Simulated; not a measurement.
**One shape, several levels: SiH2F− (SMILES F[SiH2-])**

We compute a comparison of 6 runs (HSE06/STO-3G, SVWN5/STO-3G, UB3LYP/STO-3G, UPBE/STO-3G, MP2/STO-3G, UMP2/STO-3G) of SiH2F−. 

The calculation is run with an electronic-structure code.

3 further runs of the same task are left out: 2 that didn't finish, 1 set aside as unsound or not needed.

## Step 1: The structure to begin with

SiH2F−: 4 atoms, total charge -1, spin state singlet. SMILES: `F[SiH2-]`. The Si2–F1 distance was set to 2.153 Å, away from the relaxed value.

Bond lengths: Si2–H3 1.529 Å, Si2–H4 1.529 Å. Angles: H3–Si2–H4 99.3°. A long bond or contact: F1–Si2 2.153 Å.

## Step 2: A single-point energy at HSE06/STO-3G (run 1)

The input, job.yaml:

```yaml
crystal:
  periodic: [false, false, false]
  atoms:
    - {symbol: F, position_ang: [1.558822, 0.961486, -0.369819]}
    - {symbol: Si, position_ang: [-0.114010, -0.391590, -0.440070]}
    - {symbol: H, position_ang: [-1.185360, 0.658330, -0.143280]}
    - {symbol: H, position_ang: [0.075140, -0.957590, 0.967210]}
basis:
  gaussian:
    orbitals: STO-3G
total_charge: -1
magnetization:
  spin_polarized: false
  initial_magnetization: 0
hamiltonian:
  xc: hse06
accuracy: high
```

Started as:

```bash
dft run job.yaml --threads 1 --pin off --max-ram 2610MiB --events-out events.jsonl --progress --plain --runs-dir runs
```

Output:

```text
Warning: RAYON_NUM_THREADS=1 ignored (pool sized by the plan → 1); use --threads N
Functional definition: HSE06
  name "HSE06"
  parameter a = 0.25
  parameter omega = 0.11/bohr
  exchange = pbe_x - a*pbe_x_sr(omega) + a*exact_x_sr(omega)
  correlation = pbe_c
262 factors; integrals over basis functions are off by at most 2.8e-8 eV
50 factors; integrals over basis functions are off by at most 1.2e-9 eV
mean field evaluation 1: about -10482.1100 eV, gradient 1.8e1 eV
mean field evaluation 2: about -10481.4847 eV, gradient 1.7e1 eV
mean field evaluation 4: about -10483.6243 eV, gradient 1.5e0 eV
mean field evaluation 8: about -10483.6081 eV, gradient 2.1e-1 eV
mean field evaluation 16: about -10483.6083 eV, gradient 2.9e-8 eV
mean field -10483.60828463 eV, -385.2654984151 hartree, gradient 4.6e-9 eV, S^2 0.000000; 0 other end points of the search recorded, 0 dependent functions left out
reference -10483.60828611 eV, -385.2654984695 hartree; 13, 13 occupied and 3, 3 virtual orbitals, 262 factors
Total energy: -10483.60828611 eV, -385.2654984695 hartree
```

Wall time 0.83 s (1 thread of Arm Neoverse V2, shared host).

## Step 3: The energy at SVWN5/STO-3G (run 2)

The input, input.yaml:

```yaml
crystal:
  periodic: [false, false, false]
  atoms:
    - {symbol: F, position_ang: [1.558822, 0.961486, -0.369819]}
    - {symbol: Si, position_ang: [-0.114010, -0.391590, -0.440070]}
    - {symbol: H, position_ang: [-1.185360, 0.658330, -0.143280]}
    - {symbol: H, position_ang: [0.075140, -0.957590, 0.967210]}
basis:
  gaussian:
    orbitals: STO-3G
total_charge: -1
hamiltonian:
  xc: {name: SVWN5}
accuracy: high
```

Started as:

```bash
dft run input.yaml --threads 1 --pin off --max-ram 2610MiB --events-out events.jsonl --progress --plain --runs-dir runs
```

Output:

```text
Warning: RAYON_NUM_THREADS=1 ignored (pool sized by the plan → 1); use --threads N
Functional definition: SVWN5
  name "SVWN5"
  exchange = slater_x
  correlation = vwn5_c
262 factors; integrals over basis functions are off by at most 2.8e-8 eV
mean field evaluation 1: about -10431.7201 eV, gradient 3.9e1 eV
mean field evaluation 2: about -10429.6059 eV, gradient 2.5e1 eV
mean field evaluation 4: about -10434.7798 eV, gradient 2.8e1 eV
mean field evaluation 8: about -10438.3557 eV, gradient 4.1e-2 eV
mean field evaluation 16: about -10438.3087 eV, gradient 5.6e-5 eV
mean field -10438.30865959 eV, -383.6007679002 hartree, gradient 5.8e-8 eV, S^2 0.000000; 0 other end points of the search recorded, 0 dependent functions left out
reference -10438.30866102 eV, -383.6007679528 hartree; 13, 13 occupied and 3, 3 virtual orbitals, 262 factors
Total energy: -10438.30866102 eV, -383.6007679528 hartree
```

Run time: 0.42 s. Hardware: 1 thread of Arm Neoverse V2, shared host.

Runs 3 to 5 aren't shown in full; the table further down has their settings and results.

## Step 4: The energy at UMP2/STO-3G (run 6)

The input, run.yaml:

```yaml
basis:
  gaussian: {orbitals: STO-3G}
crystal:
  periodic: [false, false, false]
  atoms:
    - symbol: F
      position_ang: [1.558822, 0.961486, -0.369819]
    - symbol: Si
      position_ang: [-0.114010, -0.391590, -0.440070]
    - symbol: H
      position_ang: [-1.185360, 0.658330, -0.143280]
    - symbol: H
      position_ang: [0.075140, -0.957590, 0.967210]
correlation: {method: mp2, frozen_orbitals: {F: 1, H: 0, Si: 5}}
total_charge: -1
magnetization: {spin_polarized: true, initial_magnetization: 0}
accuracy: high
```

Started as:

```bash
dft run run.yaml --threads 1 --pin off --max-ram 2610MiB --events-out events.jsonl --progress --plain --runs-dir runs
```

Output, cut to the lines that bear on the results:

```text
Warning: RAYON_NUM_THREADS=1 ignored (pool sized by the plan → 1); use --threads N
Functional definition: HF
  name "HF"
[...]
262 factors; integrals over basis functions are off by at most 2.8e-8 eV
[...]
mean field -10463.23229103 eV, -384.5166944618 hartree, gradient 2.1e-8 eV, S^2 0.195389; 4 other end points of the search recorded, 0 dependent functions left out
6 core orbitals not correlated: weight in the atoms' cores, before any rotation towards them, 1.000 or more for the frozen orbitals, at most 0.000 for the correlated occupied ones
reference -10463.23229103 eV, -384.5166944618 hartree; 7, 7 occupied and 3, 3 virtual orbitals, 262 factors
second order -1.21039451 eV of doubles, -0.00000000 eV of singles
Total energy: -10464.44268554 eV, -384.5611756396 hartree
```

It took 0.12 s on 1 thread of Arm Neoverse V2, shared host.

## Step 5: All runs side by side

```tsv
run	level	frozen core orbitals	energy (Eh)	wall time
1	HSE06/STO-3G	–	-385.265498	0.83 s
2	SVWN5/STO-3G	–	-383.600768	0.42 s
3	UB3LYP/STO-3G	–	-385.480204	1.1 s
4	UPBE/STO-3G	–	-385.216662	1 s
5	MP2/STO-3G	6	-384.570258	0.08 s
6	UMP2/STO-3G	6	-384.561176	0.12 s
```

## Step 6: What came out

```
                                          quantity          value
                               run 6: total energy  -384.56118 Eh
run 6: correlation energy (6 core orbitals frozen)      -44.5 mEh
          run 6: ⟨S²⟩ of the reference determinant          0.195
```

**Reading.** Totals of different functionals can't be ranked against each other. In run 5 the log says that unrestricted orbitals would lower the reference, so the values rest on an unstable closed-shell determinant (other closed-shell runs at this shape may share the fault). In runs 1, 2, 3, 4, 5, 6 the basis is minimal, so the values are rough. Spin contamination of the reference: run 6 ⟨S²⟩ = 0.20. All runs together took 3.6 s, the longest 1.1 s.
